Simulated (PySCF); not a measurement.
# Proton affinity of acetone, site by site

System: acetone, `CC(C)=O` (C3H6O). Atom numbers as in the mapped SMILES `[CH3:1][C:2]([CH3:3])=[O:4]`.

Level of theory: ωB97X-D3(BJ)/def2-TZVP single points in PySCF, grid level 2; every species was optimised with PBE0-D3(BJ)/def2-SVP. ωB97X-D3(BJ) is ωB97X-V with D3(BJ) in place of VV10. Thermal corrections: PBE0-D3(BJ)/def2-SVP frequencies, unscaled, ideal gas at 298.15 K and 1 bar, quasi-RRHO entropy.

| site | product | PA / eV | GB / eV |
| --- | --- | --- | --- |
| O4 (carbonyl oxygen) | `CC(C)=[OH+]` | 8.58 | 8.26 |

PA is −ΔH and GB is −ΔG of B + H⁺ → BH⁺ in the gas phase. Sites whose products fell apart, merged with another or lost in a GFN2-xTB screen aren't listed.

Measured values (NIST Chemistry WebBook, evaluated or the median of agreeing entries): proton affinity (−ΔH) 812 kJ/mol (computed 828, difference 16); gas-phase basicity (−ΔG) 782 kJ/mol (computed 797, difference 15).

Structures, frequencies and single points took 3.5 min of wall time on 1 thread of Intel Xeon Platinum 8488C (shared host), launched as `OMP_NUM_THREADS=1 python redox_run.py task.json out`.
